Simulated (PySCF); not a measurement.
Run record: geometry optimisation, 3-methyltetrahydrofuran (`C[C@H]1CCOC1`).

Computed with PBE0-D3(BJ)/def2-SVP geometry optimisation, gas phase (PySCF 2.14.0). Start geometry: GFN2-xTB. A driver script takes a list of jobs; this job's settings line and coordinates (Å) are shown.

Input:
```
{"job": {"xc": "PBE0", "basis": "def2-SVP", "d3": "d3bj", "grid": 1, "kind": "geom"}, "charge": 0, "multiplicity": 1}
C     -1.846648    -0.403926     0.021417
C     -0.475944     0.038245     0.507505
C      0.657289    -0.943591     0.160747
C      1.825029    -0.030218    -0.264253
O      1.421965     1.303367    -0.022624
C      0.020303     1.333302    -0.152007
H     -1.843794    -0.544135    -1.057741
H     -2.130501    -1.343081     0.490479
H     -2.594801     0.345353     0.270522
H     -0.505985     0.190509     1.590086
H      0.363247    -1.596174    -0.661128
H      0.924235    -1.565553     1.012883
H      2.738081    -0.202823     0.308359
H      2.049094    -0.162956    -1.332508
H     -0.340882     2.240655     0.331739
H     -0.268289     1.349969    -1.214888
```

Output:
```
step   0  E = -271.25818757  max force = 0.011821
step   1  E = -271.25944249  max force = 0.002415
step   2  E = -271.25946905  max force = 0.000653
step   3  E = -271.25947483  max force = 0.000242
optimisation converged
```

Energies in Eh; «max force» is the largest Cartesian gradient component in Eh/bohr.

Task: Give the first gradient maximum in eV/Å.

Result: With 1 Eh/bohr = 51.422 eV/Å, 0.608 eV/Å.

Task: How much energy does the optimisation release, in eV?

Result: E(step 0) − E(last step) = 0.001287 Eh, which is 0.035 eV.

In short: final energy -271.25947 Eh after 3 steps; dipole 1.61 D.

Task: Give the final coordinates.

Result: 0.039 Å rms from the input after alignment:
```
atom  x, y, z in Å
C1    -1.9972   -0.5069   -0.0706
C2    -0.6142   -0.0730    0.3760
C3     0.5229   -1.0500    0.0250
C4     1.7001   -0.1268   -0.3487
O5     1.2807    1.1924   -0.0869
C6    -0.1076    1.2182   -0.2663
H7    -2.0291   -0.6638   -1.1614
H8    -2.2980   -1.4503    0.4099
H9    -2.7573    0.2492    0.1813
H10   -0.6167    0.0843    1.4677
H11    0.2386   -1.6915   -0.8240
H12    0.7617   -1.7149    0.8674
H13    2.6130   -0.3173    0.2351
H14    1.9583   -0.2423   -1.4198
H15   -0.5056    2.1331    0.1971
H16   -0.3765    1.2354   -1.3461
```

Rough CPU time on one thread of a shared machine: about 60 s.
Labels such as C1 count atoms from 1, the log's own numbers from 0.

Run time: the PBE0-D3(BJ)/def2-SVP geometry optimisation behind this (16 atoms in its input) took 58 s of wall time on one thread (processor not recorded).
